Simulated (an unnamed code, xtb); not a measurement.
**Relative energy of two structures of CH7N2O+**

Structure I: `[NH3+]NCO`, a singlet. Structure II: a singlet given by its coordinates. Both are isolated ions in the gas phase, relaxed with BLYP-D3(BJ)/def2-SVP; the shapes shown needn't be the lowest conformers.

I (Å):

```xyz
11

C     1.4084   -2.2065   -1.7855
N    -0.7041   -1.1504   -1.5494
N     0.3426   -1.8896   -0.8271
O     1.6911   -1.0102   -2.5041
H    -1.2897   -0.6038   -0.8909
H    -1.3263   -1.8275   -2.0345
H     0.7049   -1.2218   -0.1270
H     1.0661   -3.0321   -2.4501
H     2.2600   -2.5717   -1.1718
H    -0.2514   -0.5210   -2.2648
H     2.2776   -1.1852   -3.2681
```

II (Å):

```xyz
11

C     0.2677   -1.5314   -2.0750
N    -0.5016   -2.3019   -1.2401
N     1.8887   -1.5398   -1.6400
O     0.0853   -0.1598   -1.9992
H    -0.7903   -3.2456   -1.5004
H    -0.8118   -1.9352   -0.3372
H     0.3229   -1.9639   -3.0985
H     2.2598   -2.5032   -1.5755
H     2.4567   -0.9954   -2.3154
H     1.9806   -1.0814   -0.7145
H    -0.8374    0.0584   -2.2477
```

Close contacts (Å): C1–N2 1.37, C1–N3 1.68, C1–O4 1.39, C1–H7 1.11, N2–H5 1.02, N2–H6 1.02, N3–H8 1.03, N3–H9 1.04, N3–H10 1.04, O4–H11 0.98.

Runs give these differences E(II) − E(I): GFN2-xTB −24.7 kcal/mol; HF/STO-3G −22.6 kcal/mol (at GFN2-xTB geometries); r2SCAN-D4/def2-SVP −35.0 kcal/mol (at GFN2-xTB geometries).

Problem. Estimate E(II) − E(I) at the level CCSD(T)/def2-SVP + ΔMP2/def2-TZVPP.

Solution. Calculated at CCSD(T)/def2-SVP + ΔMP2/def2-TZVPP: E(II) − E(I) = −30.6 kcal/mol, so structure II lies lower.

Level by level:

```json
{"level": "GFN2-xTB", "geometry": "GFN2-xTB", "E(II) − E(I) (kcal/mol)": "−24.7", "departure from the last row (kcal/mol)": "+5.9", "job, with rough time for the two": "optimisation"}
{"level": "HF/STO-3G", "geometry": "GFN2-xTB", "E(II) − E(I) (kcal/mol)": "−22.6", "departure from the last row (kcal/mol)": "+8.0", "job, with rough time for the two": "single point, 0.16 s"}
{"level": "r2SCAN-D4/def2-SVP", "geometry": "GFN2-xTB", "E(II) − E(I) (kcal/mol)": "−35.0", "departure from the last row (kcal/mol)": "−4.4", "job, with rough time for the two": "single point, 1.3 s"}
{"level": "BLYP-D3(BJ)/def2-SVP", "geometry": "BLYP-D3(BJ)/def2-SVP", "E(II) − E(I) (kcal/mol)": "−33.1", "departure from the last row (kcal/mol)": "−2.5", "job, with rough time for the two": "optimisation, 18 s"}
{"level": "HF/def2-SVP", "geometry": "BLYP-D3(BJ)/def2-SVP", "E(II) − E(I) (kcal/mol)": "−32.6", "departure from the last row (kcal/mol)": "−2.0", "job, with rough time for the two": "part of the CCSD(T) run"}
{"level": "MP2/def2-SVP", "geometry": "BLYP-D3(BJ)/def2-SVP", "E(II) − E(I) (kcal/mol)": "−33.5", "departure from the last row (kcal/mol)": "−2.8", "job, with rough time for the two": "part of the CCSD(T) run"}
{"level": "CCSD(T)/def2-SVP", "geometry": "BLYP-D3(BJ)/def2-SVP", "E(II) − E(I) (kcal/mol)": "−31.4", "departure from the last row (kcal/mol)": "−0.8", "job, with rough time for the two": "single point"}
{"level": "CCSD(T)/def2-SVP + ΔMP2/def2-TZVPP", "geometry": "BLYP-D3(BJ)/def2-SVP", "E(II) − E(I) (kcal/mol)": "−30.6", "departure from the last row (kcal/mol)": "", "job, with rough time for the two": "single point, 9.5 s"}
```

The levels shown agree on the order. The largest departure from CCSD(T)/def2-SVP + ΔMP2/def2-TZVPP is that of HF/STO-3G, 8.0 kcal/mol. The last row adds to CCSD(T) the change of the MP2 difference between the two basis sets, here +0.8 kcal/mol.

With harmonic frequencies from BLYP-D3(BJ)/def2-SVP (ideal gas, rigid rotor, one conformer each, 298.15 K, 1 atm): the zero-point term adds −1.2 kcal/mol; ΔH is −31.3 and ΔG −32.2 kcal/mol.

The correlated steps freeze 4 core orbitals. Codes used: unnamed code, xtb 6.7.1; the last row on 2 threads of Intel(R) Xeon(R) 6975P-C (Granite Rapids) on a shared host.
